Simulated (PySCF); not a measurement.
Molecule: SMILES [O-][N+](C(C)C)=O, C$_{3}$H$_{7}$NO$_{2}$.

Atoms are numbered as in `[CH3:1][CH:2]([CH3:3])[N+:4](=[O:5])[O-:6]`; H(Xn) means a hydrogen on atom n.

Geometry PBE0-D3(BJ)/def2-SVP throughout; GIAO in PySCF, gas phase, one conformer, non-relativistic; equivalent atoms averaged; basis pcSseg-1.

For orientation, OPBE gives these shifts δ (against TMS, NH3, H2O at the same level): C2 77.0, C1/C3 22.4, N4 381.7, O5/O6 620.2, H(C2) 4.18, H(C1)/H(C3) 1.43 ppm.

A run gave: C2 83.7, C1/C3 24.1, N4 414.6, O5/O6 651.9, H(C2) 4.21, H(C1)/H(C3) 1.45 ppm (shifts δ (against TMS, NH3, H2O at the same level)).

**Question.** Which functional was used in that run?
A. HF
B. BLYP
C. LDA
D. BP86
E. PBE

**Answer.** B. O5/O6 tells them apart best: BLYP gives 651.9, BP86 gives 640.6, LDA gives 662.8, HF gives 680.3, PBE gives 642.8 ppm.

Time and hardware: 6 timed runs behind this (inputs of 13 atoms) needed 3.7 to 14 s of wall time each (median 14 s), on one thread of Arm Neoverse V2. The hosts were shared with other jobs.
